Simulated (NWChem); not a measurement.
System meant: trifluoromethane (CHF3); SMILES C(F)(F)F

Input file for NWChem:

```
start job
memory heap 200 mb stack 900 mb global 1100 mb
geometry units angstroms noautoz
  F      0.880498     0.880498    -0.126012
  C      0.000000     0.000000     0.333995
  F      0.322285    -1.202783    -0.126012
  F     -1.202783     0.322285    -0.126012
  H      0.000000     0.000000     1.437170
end
basis spherical
  * library def2-svp
end
dft
  odft
  mult 2
  xc b3lyp
  iterations 150
  mulliken
end
task dft energy
```

End of the output:

```
 Summary of "ao basis" -> "" (spherical)
 ------------------------------------------------------------------------------
       Tag                 Description            Shells   Functions and Types
 ---------------- ------------------------------  ------  ---------------------
 *                          def2-svp                  on all atoms

                                 NWChem DFT Module
                                 -----------------

 Summary of "ao basis" -> "ao basis" (spherical)
 ------------------------------------------------------------------------------
       Tag                 Description            Shells   Functions and Types
 ---------------- ------------------------------  ------  ---------------------
 F                          def2-svp                 6       14   3s2p1d
 C                          def2-svp                 6       14   3s2p1d
 H                          def2-svp                 3        5   2s1p

 Summary of "ao basis" -> "ao basis" (spherical)
 ------------------------------------------------------------------------------
       Tag                 Description            Shells   Functions and Types
 ---------------- ------------------------------  ------  ---------------------
 F                          def2-svp                 6       14   3s2p1d
 C                          def2-svp                 6       14   3s2p1d
 H                          def2-svp                 3        5   2s1p

      Symmetry analysis of basis
      --------------------------

        a1         19
        a2          4
        e          38

  Rotation of axis
  number of electrons :                   34
  multiplicity        :                    2
 ------------------------------------------------------------------------
  no. of electrons and multiplicity not compatible                  34
 ------------------------------------------------------------------------
 ------------------------------------------------------------------------
  current input line :
    20: task dft energy
 ------------------------------------------------------------------------
 ------------------------------------------------------------------------
 There is an error in the input file
 ------------------------------------------------------------------------
 For more information see the NWChem manual at https://nwchemgit.github.io

0: no. of electrons and multiplicity not compatible:Received an Error in Communication
```

### Question
Find the fault in this run and fix the input.

### Answer
The program refused the input. Cause: the multiplicity doesn't fit the number of electrons (an even count wants an odd multiplicity, and the reverse). This input runs:
```
start job
memory heap 200 mb stack 900 mb global 1100 mb
geometry units angstroms noautoz
  F      0.880498     0.880498    -0.126012
  C      0.000000     0.000000     0.333995
  F      0.322285    -1.202783    -0.126012
  F     -1.202783     0.322285    -0.126012
  H      0.000000     0.000000     1.437170
end
basis spherical
  F library def2-svp
  C library def2-svp
  H library def2-svp
end
dft
  xc b3lyp
  iterations 150
  mulliken
end
task dft energy
```
It converges to -337.97629 Ha (B3LYP/def2-SVP).
